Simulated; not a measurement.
The input, for the program:

```yaml
crystal:
  periodic: [false, false, false]
  atoms:
    - {symbol: C, position_ang: [0.000000, 0.000000, -1.301788]}
    - {symbol: C, position_ang: [0.000000, 0.000000, 0.016472]}
    - {symbol: H, position_ang: [0.000000, 0.938847, -1.835672]}
    - {symbol: H, position_ang: [0.000000, -0.938847, -1.835672]}
    - {symbol: O, position_ang: [0.000000, 0.000000, 1.196172]}
basis:
  gaussian: {orbitals: STO-3G}
correlation: {method: fci, electrons: outside_noble_gas}
```

```sh
$ dft run in.yaml --threads 1 --pin off --events-out ev --progress --plain --max-ram 4096MiB --backend cpu
```

The program prints:

```
291 factors; integrals over basis functions are off by at most 3.2e-8 eV
mean field evaluation 1: about -4071.9920 eV, gradient 2.7e1 eV
mean field evaluation 2: about -4072.0406 eV, gradient 2.8e1 eV
mean field evaluation 4: about -4074.1965 eV, gradient 2.6e0 eV
mean field evaluation 8: about -4074.2411 eV, gradient 5.8e-5 eV
mean field -4074.23903721 eV, -149.7255229990 hartree, gradient 2.8e-6 eV, S^2 0.000000; 0 other end points of the search recorded, 0 dependent functions left out
3 core orbitals not correlated: weight in the atoms' cores, before any rotation towards them, 1.000 or more for the frozen orbitals, at most 0.000 for the correlated occupied ones
reference -4074.23903721 eV, -149.7255229990 hartree; 8, 8 occupied and 6, 6 virtual orbitals, 291 factors
state -4080.27524142 eV, -149.9473494123 hartree
Total energy: -4080.27524142 eV, -149.9473494123 hartree
```

Ran on 1 thread of AMD EPYC 7R13, shared host: 17 s wall, 0.3 GiB peak host memory.
